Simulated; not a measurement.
CHF3, charge +2, triplet, at the geometry of the source list (a state made from the parent by changing its charge; the spin is typed, not shown lowest); the program with HF/def2-SVP.

The program was given this input:
Input:
```yaml
crystal:
  periodic: [false, false, false]
  atoms:
    - {symbol: F, position_ang: [1.09170000, -0.61180000, -0.38280000]}
    - {symbol: C, position_ang: [0.00120000, 0.00460000, 0.05840000]}
    - {symbol: F, position_ang: [-1.06050000, -0.69170000, -0.33100000]}
    - {symbol: F, position_ang: [-0.05690000, 1.20690000, -0.50290000]}
    - {symbol: H, position_ang: [0.02450000, 0.09200000, 1.15840000]}
basis:
  gaussian:
    orbitals: def2-SVP
hamiltonian:
  xc: hf
total_charge: 2
magnetization: {spin_polarized: false, initial_magnetization: 2}
```

It wrote (shortened):

```
Functional definition: HF
588 factors; integrals over basis functions are off by at most 1.5e-3 eV
mean field evaluation 1: about -9110.7275 eV, gradient 5.1e1 eV
mean field evaluation 2: about -9110.8556 eV, gradient 5.1e1 eV
mean field evaluation 4: about -9115.6682 eV, gradient 2.6e0 eV
mean field evaluation 8: about -9115.7445 eV, gradient 1.7e0 eV
mean field evaluation 16: about -9118.2534 eV, gradient 5.0e0 eV
mean field evaluation 32: about -9119.5492 eV, gradient 1.2e-5 eV
mean field evaluation 64: about -9119.0540 eV, gradient 7.1e-1 eV
mean field evaluation 96: about -9119.4018 eV, gradient 5.8e-1 eV
mean field evaluation 128: about -9119.4492 eV, gradient 6.2e-1 eV
mean field evaluation 160: about -9117.5276 eV, gradient 6.3e0 eV
mean field evaluation 192: about -9109.9830 eV, gradient 3.8e1 eV
mean field evaluation 224: about -9119.1454 eV, gradient 1.6e0 eV
mean field evaluation 256: about -9117.2436 eV, gradient 8.9e0 eV
mean field evaluation 288: about -9113.2867 eV, gradient 5.0e1 eV
mean field evaluation 320: about -9115.7551 eV, gradient 2.1e-2 eV
mean field evaluation 352: about -9118.9165 eV, gradient 7.5e0 eV
mean field evaluation 384: about -9119.4753 eV, gradient 1.1e0 eV
mean field -9119.54919914 eV, -335.1372516160 hartree, gradient 1.2e-5 eV, S^2 2.000000; 8 other end points of the search recorded, 0 dependent functions left out
reference -9119.54919914 eV, -335.1372516160 hartree; 17, 15 occupied and 44, 46 virtual orbitals, 588 factors
Total energy: -9119.54919914 eV, -335.1372516160 hartree
```
